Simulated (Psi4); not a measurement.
# M06-2X/def2-SVPD run of C2H5O− (ethanolate)

Aim: the energy change on altering one bond length of C2H5O− (ethanolate) at M06-2X/def2-SVPD, from 2 runs. 

The calculation is run with Psi4 1.11.

2 further runs of the same task are left out: 2 set aside as unsound or not needed. Runs told in other sessions of the task aren't counted.

## 1. The system as given

C2H5O−: 8 atoms, total charge -1, spin state singlet. SMILES: `CC[O-]`. Geometry: relaxed at PBE0-D4/def2-TZVPD.

Bond lengths: C1–C2 1.548 Å, C2–O3 1.325 Å, C1–H4 1.103 Å, C1–H5 1.097 Å, C1–H6 1.097 Å, C2–H7 1.138 Å, C2–H8 1.138 Å. Some angles: C1–C2–O3 114.4°, C1–C2–H7 104.5°, C1–C2–H8 104.5°, O3–C2–H7 114.8°, O3–C2–H8 114.8°, C2–C1–H4 112.2°, C2–C1–H5 109.5°, C2–C1–H6 109.5°, H7–C2–H8 102.5°, H4–C1–H5 108.9°.

## 2. Energy and forces at M06-2X/def2-SVPD

input.in

```
memory 2.2 GB

molecule geom {
  -1 1
  C     -0.440680     0.576090    -0.258010
  C      0.455590    -0.573780     0.261950
  O      1.696460    -0.210870     0.553250
  H     -1.463760     0.234370    -0.488810
  H      0.003400     1.006710    -1.163790
  H     -0.492690     1.370710     0.496300
  H      0.369470    -1.383990    -0.532330
  H     -0.127780    -1.019260     1.131420
  symmetry c1
}

set basis def2-SVPD
set puream true
set e_convergence 1e-09
set d_convergence 1e-08
set scf_type pk
set dft_radial_points 99
set dft_spherical_points 590

gradient('m06-2x')
print_variables()
```

Run with:

```console
psi4 -i input.in -o input.out -n 1
```

input.out:

```text
[...]
  Running in c1 symmetry.
[...]
  Nuclear repulsion =   74.411617335371673
[...]
  Multiplicity = 1
[...]
  Nalpha       = 13
  Nbeta        = 13
[...]
    Number of basis functions: 103
[...]
   @RKS iter   1:  -153.87551627540307   -2.70352e-01   8.07196e-03 DIIS/ADIIS
[...]
   @RKS iter  12:  -154.23781613703400   -2.13447e-11   6.67854e-09 DIIS
[...]
    Orbital Energies [Eh]
    ---------------------
    Doubly Occupied:
       1A    -19.303288     2A    -10.369927     3A    -10.348338
       4A     -0.798500     5A     -0.603776     6A     -0.439975
       7A     -0.311043     8A     -0.290545     9A     -0.233729
      10A     -0.214180    11A     -0.190774    12A     -0.036830
      13A     -0.033996
[...]
  @RKS Final Energy:  -154.23781613703400
   => Energetics <=
    Nuclear Repulsion Energy =             74.4116173353716732
    One-Electron Energy =                -362.4813833194737640
    Two-Electron Energy =                 144.1539250200545723
    DFT Exchange-Correlation Energy =     -10.3219751729864679
    Empirical Dispersion Energy =           0.0000000000000000
    VV10 Nonlocal Energy =                  0.0000000000000000
    Total Energy =                       -154.2378161370340024
[...]
 Multipole Moments:
 ------------------------------------------------------------------------------------
     Multipole            Electronic (a.u.)      Nuclear  (a.u.)        Total (a.u.)
 ------------------------------------------------------------------------------------
 L = 1.  Multiply by 2.5417464519 to convert [e a0] to [Debye]
 Dipole X            :          2.9089296           -4.2623356           -1.3534060
 Dipole Y            :         -0.2915408            0.5211216            0.2295807
 Dipole Z            :          0.9332962           -1.3881322           -0.4548359
 Magnitude           :                                                    1.4461296
[...]
  -Total Gradient:
     Atom            X                  Y                   Z
    ------   -----------------  -----------------  -----------------
       1        0.000890997975     0.000249169657     0.000202941201
       2        0.001475161434     0.000760536096     0.000272824524
       3       -0.003372026131    -0.001086991304    -0.000769576436
       4        0.002424657039     0.000915489776     0.000524439442
       5       -0.001751793489    -0.000843268388     0.002644115702
       6       -0.000184937057    -0.001986380615    -0.002594788831
       7       -0.000033274484     0.001197520417     0.000812234125
       8        0.000535381837     0.000777320682    -0.001093282166
[...]
```

It took 76 s on 1 thread of AMD EPYC 7R43 (Zen 3), shared host; peak memory 1.1 GiB.

## 3. The distorted shape: a single-point energy at M06-2X/def2-SVPD

run.py

```python
import psi4

psi4.set_memory('2200 MB')
psi4.set_num_threads(1)
psi4.core.set_output_file('psi4.out', False)

molecule = psi4.geometry("""
-1 1
C
C 1 2.7861
O 2 1.325261 1 114.36665
H 1 1.103057 2 112.16064 3 -179.99715
H 1 1.096849 4 108.9262 2 121.44085
H 1 1.096864 5 107.61883 4 -117.94662
H 2 1.137865 3 114.78954 1 120.81478
H 2 1.137871 7 102.46358 3 -125.10481
units angstrom
symmetry c1
no_reorient
no_com
""")

psi4.set_options({
    'puream': True,
    'e_convergence': 1e-09,
    'd_convergence': 1e-08,
    'scf_type': 'pk',
    'dft_radial_points': 99,
    'dft_spherical_points': 590,
})

result, w = psi4.energy('m06-2x/def2-SVPD', return_wfn=True)
psi4.oeprop(w, 'DIPOLE', 'MULLIKEN_CHARGES', 'MAYER_INDICES', title='M06-2X')
print(f'total energy {result:.8f} hartree = {result * 27.211386:.5f} eV')
for k, v in sorted(psi4.core.scalar_variables().items()):
    print(f'{k:45s} {v:18.10f}')
```

Run with:

```console
python run.py
```

psi4.out:

```text
[...]
  Running in c1 symmetry.
[...]
  Nuclear repulsion =   61.494029496314191
[...]
  Multiplicity = 1
[...]
  Nalpha       = 13
  Nbeta        = 13
[...]
    Number of basis functions: 103
[...]
   @RKS iter   1:  -153.83389260501718   -8.54143e-01   7.43296e-03 DIIS/ADIIS
[...]
   @RKS iter  12:  -154.14166872518956   -4.74643e-12   2.57622e-09 DIIS
[...]
    Orbital Energies [Eh]
    ---------------------
    Doubly Occupied:
       1A    -19.409948     2A    -10.454410     3A    -10.325931
       4A     -0.872781     5A     -0.524054     6A     -0.495870
       7A     -0.312341     8A     -0.281932     9A     -0.236058
      10A     -0.233232    11A     -0.209574    12A     -0.111832
      13A     -0.028328
[...]
  @RKS Final Energy:  -154.14166872518956
   => Energetics <=
    Nuclear Repulsion Energy =             61.4940294963141909
    One-Electron Energy =                -335.8916342083040263
    Two-Electron Energy =                 130.4851646657345441
    DFT Exchange-Correlation Energy =     -10.2292286789342555
    Empirical Dispersion Energy =           0.0000000000000000
    VV10 Nonlocal Energy =                  0.0000000000000000
    Total Energy =                       -154.1416687251895610
[...]
 Multipole Moments:
 ------------------------------------------------------------------------------------
     Multipole            Electronic (a.u.)      Nuclear  (a.u.)        Total (a.u.)
 ------------------------------------------------------------------------------------
 L = 1.  Multiply by 2.5417464519 to convert [e a0] to [Debye]
 Dipole X            :         -0.0000210            0.0000095           -0.0000115
 Dipole Y            :         -2.5071929            3.0551012            0.5479083
 Dipole Z            :          5.5691260           -4.8657023            0.7034238
 Magnitude           :                                                    0.8916325
[...]
  Mulliken Charges: (a.u.)
   Center  Symbol    Alpha    Beta     Spin     Total
       1     C     2.84003  2.84003  0.00000  0.31994
       2     C     2.82224  2.82224  0.00000  0.35553
       3     O     4.32952  4.32952  0.00000 -0.65904
       4     H     0.62365  0.62365  0.00000 -0.24730
       5     H     0.63188  0.63188  0.00000 -0.26376
       6     H     0.63186  0.63186  0.00000 -0.26372
       7     H     0.56042  0.56042  0.00000 -0.12083
       8     H     0.56041  0.56041  0.00000 -0.12082
   Total alpha = 13.00000, Total beta = 13.00000, Total charge = -1.00000
[...]
```

Standard output:

```text
total energy -154.14166873 hartree = -4194.40845 eV
CURRENT ENERGY                                   -154.1416687252
CURRENT REFERENCE ENERGY                         -154.1416687252
DD SOLVATION ENERGY                                 0.0000000000
DFT FUNCTIONAL TOTAL ENERGY                      -154.1416687252
DFT TOTAL ENERGY                                 -154.1416687252
DFT VV10 ENERGY                                     0.0000000000
DFT XC ENERGY                                     -10.2292286789
GRID ELECTRONS ALPHA                               13.0000001458
GRID ELECTRONS BETA                                13.0000001458
GRID ELECTRONS TOTAL                               26.0000002916
NUCLEAR REPULSION ENERGY                           61.4940294963
ONE-ELECTRON ENERGY                              -335.8916342083
PCM POLARIZATION ENERGY                             0.0000000000
PE ENERGY                                           0.0000000000
SCF ITERATION ENERGY                             -154.1416687252
SCF ITERATIONS                                     12.0000000000
SCF TOTAL ENERGY                                 -154.1416687252
TWO-ELECTRON ENERGY                               130.4851646657
XC GRID RADIAL POINTS                              99.0000000000
XC GRID SPHERICAL POINTS                          590.0000000000
XC GRID TOTAL POINTS                           449863.0000000000
```

Run time: 59 s. Hardware: 1 thread of AMD EPYC 7R43 (Zen 3), shared host; peak memory 1 GiB.

## 4. Outcome

Level: M06-2X/def2-SVPD.

| quantity | value |
| --- | --- |
| first shape: total energy | -154.23782 Eh |
| first shape: HOMO energy | -0.93 eV |
| first shape: LUMO energy | 5.50 eV |
| first shape: HOMO–LUMO gap (to an unbound level, set by the basis) | 6.42 eV |
| first shape: largest force on an atom | 0.186 eV/Å |
| distorted shape: total energy | -154.14167 Eh |
| distorted shape: HOMO energy | -0.77 eV |
| distorted shape: LUMO energy | 4.72 eV |
| distorted shape: HOMO–LUMO gap (to an unbound level, set by the basis) | 5.49 eV |
| energy change with the C1–C2 bond stretched from 1.548 to 2.786 Å | 2.616 eV |

With the C1–C2 bond stretched from 1.548 to 2.786 Å the energy rises by 2.62 eV (60 kcal/mol). The first shape isn't relaxed at this level, so the change isn't measured from a minimum. 
